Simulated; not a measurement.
# What each rung costs, and what it gives

Saddle point of C$_{2}$H$_{2}$ClF$_{3}$, singlet (C₂H₂ClF₃ (FCC(F)(F)Cl) → C₂HClF₂ (FC=C(F)Cl) + HF; bonds formed: F1–H8; bonds broken: F1–C2, C5–H8), PBE0-D4/def2-TZVP structure:

```xyz
8
angstrom
F -1.7631 -0.3532 -0.0268
C 0.2006 -0.6162 -0.2388
F 0.1366 -0.9168 -1.4920
Cl 0.4909 -1.8884 0.8091
C 0.3323 0.7505 0.1254
F 0.8567 0.9876 1.3502
H 0.7195 1.4048 -0.6522
H -0.9735 0.6316 0.1250
```

Barriers are electronic and count from the start structure reached by relaxing down the imaginary mode.

Program: an electronic-structure code. Basis: as named in each row. Cores are frozen in the correlated methods. B3LYP uses VWN-RPA correlation. Extrapolation: Hartree–Fock as exp(−7.88 √X), correlation as X^−2.97.

Times are rough, for one single point on 4 threads of a shared host (Oxide Virtual Turin-like).

The estimate by CCSD(T) at an estimated basis limit (MP2 extrapolated from triple and quadruple zeta, plus CCSD(T) − MP2 in triple zeta) is 327.2 kJ/mol.

```json
{"method": "HF", "basis": "STO-3G", "time (s)": "under 1", "barrier (kJ/mol)": "646.7", "method less estimate": "319.5"}
{"method": "PBE-D4", "basis": "STO-3G", "time (s)": "under 1", "barrier (kJ/mol)": "356.2", "method less estimate": "29.0"}
{"method": "SPW92", "basis": "def2-SVP", "time (s)": "under 1", "barrier (kJ/mol)": "277.7", "method less estimate": "-49.5"}
{"method": "PBE-D4", "basis": "def2-SVP", "time (s)": "under 1", "barrier (kJ/mol)": "280.3", "method less estimate": "-46.9"}
{"method": "B3LYP-D4", "basis": "6-31G", "time (s)": "under 1", "barrier (kJ/mol)": "307.4", "method less estimate": "-19.8"}
{"method": "PBE0-D4", "basis": "def2-SVP", "time (s)": "1", "barrier (kJ/mol)": "322.2", "method less estimate": "-5.0"}
{"method": "SPW92", "basis": "def2-TZVPP", "time (s)": "1", "barrier (kJ/mol)": "261.2", "method less estimate": "-66.0"}
{"method": "PBE-D4", "basis": "def2-TZVPP", "time (s)": "2", "barrier (kJ/mol)": "265.2", "method less estimate": "-62.0"}
{"method": "BLYP-D4", "basis": "def2-TZVPP", "time (s)": "2", "barrier (kJ/mol)": "263.8", "method less estimate": "-63.4"}
{"method": "B3LYP-D4", "basis": "def2-TZVPP", "time (s)": "2", "barrier (kJ/mol)": "298.3", "method less estimate": "-28.9"}
{"method": "PBE0-D4", "basis": "def2-TZVPP", "time (s)": "2", "barrier (kJ/mol)": "307.5", "method less estimate": "-19.7"}
{"method": "BHLYP-D4", "basis": "def2-TZVPP", "time (s)": "2", "barrier (kJ/mol)": "343.3", "method less estimate": "16.1"}
{"method": "r2SCAN-D4", "basis": "def2-TZVPP", "time (s)": "3", "barrier (kJ/mol)": "291.9", "method less estimate": "-35.3"}
{"method": "CAM-B3LYP-D4", "basis": "def2-TZVPP", "time (s)": "3", "barrier (kJ/mol)": "314.3", "method less estimate": "-12.9"}
{"method": "wB97M-V", "basis": "def2-SVP", "time (s)": "3", "barrier (kJ/mol)": "329.5", "method less estimate": "2.3"}
{"method": "r2SCAN0-D4", "basis": "def2-TZVPP", "time (s)": "4", "barrier (kJ/mol)": "322.2", "method less estimate": "-5.0"}
{"method": "wB97X-V", "basis": "def2-TZVPP", "time (s)": "4", "barrier (kJ/mol)": "324.3", "method less estimate": "-2.9"}
{"method": "B2PLYP", "basis": "def2-TZVPP", "time (s)": "4", "barrier (kJ/mol)": "309.7", "method less estimate": "-17.5"}
{"method": "PBE-QIDH", "basis": "def2-TZVPP", "time (s)": "4", "barrier (kJ/mol)": "332.4", "method less estimate": "5.2"}
{"method": "RPA on PBE", "basis": "def2-TZVPP", "time (s)": "4", "barrier (kJ/mol)": "319.4", "method less estimate": "-7.8"}
{"method": "wB97M-V", "basis": "def2-TZVPP", "time (s)": "4", "barrier (kJ/mol)": "314.7", "method less estimate": "-12.5"}
{"method": "CCSD(T)", "basis": "def2-SVP", "time (s)": "5", "barrier (kJ/mol)": "349.9", "method less estimate": "22.6"}
{"method": "B97M-V", "basis": "def2-TZVPP", "time (s)": "6", "barrier (kJ/mol)": "306.4", "method less estimate": "-20.8"}
{"method": "MP2", "basis": "def2-QZVPP", "time (s)": "12", "barrier (kJ/mol)": "324.1", "method less estimate": "-3.1"}
{"method": "CCSD(T)", "basis": "def2-TZVPP", "time (s)": "100", "barrier (kJ/mol)": "330.3", "method less estimate": "3.1"}
```

All methods are single points on the PBE0-D4 structures.

T1 diagnostic: at most 0.018.
